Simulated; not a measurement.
## Relative stability

Two relaxed structures of C3H5N, closed shell (PBE0-D4/def2-TZVP; forces vanish, vibrations not checked).

A:

C1  (-0.337, 1.291, -0.859)
C2  (0.141, -0.856, 1.118)
C3  (0.231, -0.835, -0.209)
N4  (-0.450, 0.048, -1.041)
H5  (0.331, 1.721, -0.103)
H6  (-0.918, 1.974, -1.477)
H7  (0.793, -1.596, -0.743)
H8  (0.647, -1.620, 1.693)
H9  (-0.481, -0.147, 1.653)
(Å)

B:

| atom | x (Å) | y (Å) | z (Å) |
| --- | --- | --- | --- |
| C1 | -0.2475 | 1.4768 | -1.1693 |
| C2 | -0.0203 | 0.8304 | -0.0297 |
| C3 | 0.0750 | -0.6242 | 0.0433 |
| N4 | 0.2880 | -1.3251 | 1.0787 |
| H5 | -0.3164 | 2.5569 | -1.2121 |
| H6 | -0.3724 | 0.9362 | -2.1023 |
| H7 | -0.0532 | -1.1540 | -0.9061 |
| H8 | 0.1040 | 1.3776 | 0.9027 |
| H9 | 0.3911 | -0.7267 | 1.9015 |

Basis: def2-TZVPP; cores frozen in the correlated methods. B3LYP uses VWN-RPA correlation.

Which structure is lower at CCSD(T), and by how much? (An estimate is asked for; the value comes from the calculation.)

Computed: B, by 8.44 kcal/mol (electronic energy, against the other). By their contacts, A is C₃H₅N (C=CN=C) and B is C₃H₅N (C=CC=N).

All methods give the same order:

```json
{"method": "PBE-D4", "E(B) − E(A) (kcal/mol)": "-7.57"}
{"method": "r2SCAN-D4", "E(B) − E(A) (kcal/mol)": "-8.19"}
{"method": "PBE0-D4", "E(B) − E(A) (kcal/mol)": "-8.01"}
{"method": "B3LYP-D4", "E(B) − E(A) (kcal/mol)": "-7.77"}
{"method": "wB97M-V", "E(B) − E(A) (kcal/mol)": "-7.88"}
{"method": "HF", "E(B) − E(A) (kcal/mol)": "-8.66"}
{"method": "MP2", "E(B) − E(A) (kcal/mol)": "-8.28"}
{"method": "CCSD", "E(B) − E(A) (kcal/mol)": "-8.46"}
{"method": "CCSD(T)", "E(B) − E(A) (kcal/mol)": "-8.44"}
```

No T1 diagnostic of these runs exceeds 0.013. The restricted Hartree–Fock reference is unstable towards an unrestricted one at one or more of these structures.

For scale, one of the runs: CCSD(T)/def2-TZVPP, 194 basis functions, launched by `dft run in.yaml --threads 2 --pin off --events-out ev --progress --plain --max-ram 4352MiB`. The run took 63 s on 2 CPU threads of an Arm Neoverse V2 (shared host), with 2.3 GiB of host memory at its peak.
